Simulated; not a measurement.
We consider hcp Lu, described by HSE06 (PAW).

Slab and bulk keep their r²SCAN geometries and weren't relaxed again under HSE06. An unreconstructed slab of the (0001) face, four layers thin, has 4 atoms, two equal faces of 10.637 Å² each and an energy of -58926.9327 eV. A bulk cell of 2 atoms with the same orientation and in-plane k mesh has -29464.2584 eV. Energies are extrapolated to zero smearing.

Numerical settings: plane-wave cutoff 500 eV, 12×12×1 k mesh (along the axes of the cell as run), Fermi–Dirac smearing 0.1 eV, scalar-relativistic PAW data made under PBE.

Worked out: γ = (E_slab − N E_bulk per atom)/2A = [-58926.9327 − 4 × (-29464.2584/2)]/(2 × 10.637) = 0.0745 eV/Å². With 16.022 J/m² per eV/Å² this is 1.19 J/m², or 0.79 eV per surface cell and face.

Note: exact exchange on metals is sensitive to the k mesh and can open a false gap; the run warned that its exchange threshold was loose for the stress.
